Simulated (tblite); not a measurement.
**C5H4 (SMILES C#CC1=CC1): GFN2-xTB**

We compute a geometry optimisation of C5H4. 

The results are computed with tblite 0.8.0.

13 further runs of the same task are left out: 13 set aside as unsound or not needed.

### 1 The system as given

C5H4 has 9 atoms, charge 0, and is taken as a singlet. As SMILES, `C#CC1=CC1`. The shape is that of a GFN2-xTB optimisation. The run starts from this shape.

Bond lengths: C1–C2 1.204 Å, C2–C3 1.375 Å, C3–C4 1.308 Å, C3–C5 1.512 Å, C4–C5 1.493 Å, C1–H6 1.048 Å, C4–H7 1.061 Å, C5–H8 1.085 Å, C5–H9 1.085 Å. Some angles: C1–C2–C3 178.0°, C2–C3–C4 153.0°, C2–C3–C5 143.5°, C4–C3–C5 63.5°, C3–C4–C5 64.9°, C3–C5–C4 51.6°, C2–C1–H6 179.0°, C3–C4–H7 149.9°, C5–C4–H7 145.1°, C3–C5–H8 119.3°.

### 2 A structure relaxation at GFN2-xTB

The input, start.xyz:

```xyz
9

C     -0.065590     1.979520     1.571720
C      0.054830     1.090060     0.768670
C      0.154830     0.051210    -0.126520
C      0.689350    -0.553250    -1.155790
C     -0.439060    -1.285560    -0.507510
H     -0.155130     2.761560     2.264250
H      1.406390    -0.574840    -1.937660
H     -1.410860    -1.316050    -0.989540
H     -0.234780    -2.152640     0.112370
```

The input, xtb_job.py:

```python
"""GFN2-xTB geometry optimisation"""
import json
import numpy as np
from tblite.interface import Calculator
from tblite.interface import symbols_to_numbers
from scipy.optimize import minimize

symbols = list(map(str, np.loadtxt("start.xyz", skiprows=2, usecols=0, dtype=str, ndmin=1)))
numbers = np.array(symbols_to_numbers(symbols))
positions = np.loadtxt("start.xyz", skiprows=2, usecols=(1, 2, 3), ndmin=2) / 0.5291772

xtb = Calculator("GFN2-xTB", numbers, positions, charge=0, uhf=0)
xtb.set("verbosity", 0)
xtb.set("accuracy", 0.01)
last, frames, energies, grads = [None], [], [], []

def fun(x):
    xtb.update(x.reshape(-1, 3))
    last[0] = xtb.singlepoint(last[0])
    return float(last[0].get('energy')), last[0].get('gradient').ravel()

def show(x):
    e, g = fun(x)
    frames.append(x.reshape(-1, 3).tolist())
    energies.append(e)
    grads.append(g.reshape(-1, 3).tolist())
    print(f"{len(energies) - 1:4d} {e:16.9f} {np.abs(g).max():12.3e} {np.linalg.norm(g):12.3e}")

print("step      energy/Eh       max grad     grad norm")
show(positions.ravel())
opt = minimize(fun, positions.ravel(), jac=True, method="BFGS", callback=show, options={"gtol": 3e-05, "maxiter": 500})
print("converged:", opt.success, "-", opt.message)
fun(opt.x)
res = last[0]
final = opt.x.reshape(-1, 3)
print("final geometry (angstrom)")
for s, p in zip(symbols, final * 0.529177210903):
    print(f"{s:<2} {p[0]:12.6f} {p[1]:12.6f} {p[2]:12.6f}")
print(f"total energy: {res.get('energy') * 2625.4996:.8f} kJ/mol")
eps = np.atleast_2d(res.get("orbital-energies")) * 27.211386
occ = np.atleast_2d(res.get("orbital-occupations"))
filled = occ.sum(axis=0) if eps.shape[0] == 1 else occ[0]
homo = np.nonzero(filled > 0.5)[0].max()
print("  MO   occupation   energy/eV")
for i in range(max(0, homo - 4), min(eps.shape[1], homo + 5)):
    print(f"{i + 1:4d} {filled[i]:10.4f} {eps[0, i]:12.4f}")
mu = res.get("dipole") * 2.541746
print(f"|mu|: {np.linalg.norm(mu):.4f} D, components " + " ".join(f"{c:.4f}" for c in mu))
q = res.get("charges")
print("Charges:", " ".join(f"{s}{i + 1}={c:+.4f}" for i, (s, c) in enumerate(zip(symbols, q))))
out = {k: np.asarray(res.get(k)).tolist() for k in ("energy", "gradient", "charges", "dipole", "orbital-energies", "orbital-occupations")}
out.update(symbols=symbols, positions=(positions * 0.529177210903).tolist(), final=final.tolist(), frames=frames, step_energies=energies, grads=grads, success=bool(opt.success))
json.dump(out, open("results.json", "w"))
```

Launch:

```sh
$ python xtb_job.py
```

What it wrote:

```text
step      energy/Eh       max grad     grad norm
   0    -12.571094415    2.596e-04    4.996e-04
   1    -12.571094575    3.134e-04    5.300e-04
   2    -12.571094851    2.672e-04    4.708e-04
   3    -12.571095258    2.162e-04    3.664e-04
   4    -12.571095484    1.753e-04    3.382e-04
   5    -12.571095593    1.304e-04    2.892e-04
   6    -12.571095758    1.318e-04    2.488e-04
   7    -12.571095875    8.513e-05    1.808e-04
   8    -12.571095905    5.835e-05    1.123e-04
   9    -12.571095921    2.886e-05    7.201e-05
converged: True - Optimization terminated successfully.
final geometry (angstrom)
C     -0.067446     1.977623     1.573798
C      0.055863     1.090817     0.768335
C      0.154495     0.051328    -0.126406
C      0.689404    -0.552679    -1.155661
C     -0.438928    -1.285597    -0.507717
H     -0.154184     2.762872     2.263090
H      1.406118    -0.575601    -1.937870
H     -1.410712    -1.316181    -0.989799
H     -0.234631    -2.152572     0.112220
total energy: -33005.40731306 kJ/mol
  MO   occupation   energy/eV
   8     2.0000     -12.7378
   9     2.0000     -12.0919
  10     2.0000     -11.7415
  11     2.0000     -10.8755
  12     2.0000     -10.3325
  13     0.0000      -6.6848
  14     0.0000      -4.7821
  15     0.0000      -2.4457
  16     0.0000      -0.3428
|mu|: 0.2956 D, components 0.2205 0.1615 -0.1124
Charges: C1=-0.0934 C2=-0.0113 C3=+0.0381 C4=-0.0399 C5=-0.0563 H6=+0.0805 H7=+0.0498 H8=+0.0162 H9=+0.0162
```

It took 1.3 s on 1 thread of Intel Xeon at 2.50GHz (Skylake/Cascade Lake), shared host.

Steps, from the record of the run:

```
step  energy from the first frame kept (eV)  largest force (eV/Å)
   0                                 0.0000                0.0150
   1                                 0.0000                0.0181
   2                                 0.0000                0.0156
   3                                 0.0000                0.0126
   4                                 0.0000                0.0108
   5                                 0.0000                0.0084
   6                                 0.0000                0.0085
   7                                 0.0000                0.0057
   8                                 0.0000                0.0035
   9                                 0.0000                0.0018
```

After the run. Bond lengths: C1–C2 1.204 Å, C2–C3 1.375 Å, C3–C4 1.308 Å, C3–C5 1.512 Å, C4–C5 1.493 Å, C1–H6 1.048 Å, C4–H7 1.061 Å, C5–H8 1.085 Å, C5–H9 1.085 Å. Some angles: C1–C2–C3 177.7°, C2–C3–C4 152.9°, C2–C3–C5 143.6°, C4–C3–C5 63.5°, C3–C4–C5 64.9°, C3–C5–C4 51.6°, C2–C1–H6 178.5°, C3–C4–H7 150.0°, C5–C4–H7 145.0°, C3–C5–H8 119.2°.

### 3 Outcome

Level: GFN2-xTB.

| quantity | value |
| --- | --- |
| total energy at the end | -12.57110 Eh |
| dipole moment | 0.30 D |
| HOMO energy | -10.33 eV |
| LUMO energy | -6.68 eV |
| HOMO–LUMO gap | 3.65 eV |

What this shows: At the final geometry: Bond lengths: C1–C2 1.204 Å, C2–C3 1.375 Å, C3–C4 1.308 Å, C3–C5 1.512 Å, C4–C5 1.493 Å, C1–H6 1.048 Å, C4–H7 1.061 Å, C5–H8 1.085 Å, C5–H9 1.085 Å. Some angles: C1–C2–C3 177.7°, C2–C3–C4 152.9°, C2–C3–C5 143.6°, C4–C3–C5 63.5°, C3–C4–C5 64.9°, C3–C5–C4 51.6°, C2–C1–H6 178.5°, C3–C4–H7 150.0°, C5–C4–H7 145.0°, C3–C5–H8 119.2°. The optimisation took 9 steps and changed the energy by -0.000 eV. Mulliken charges run from -0.09 on C1 to +0.08 on H6.
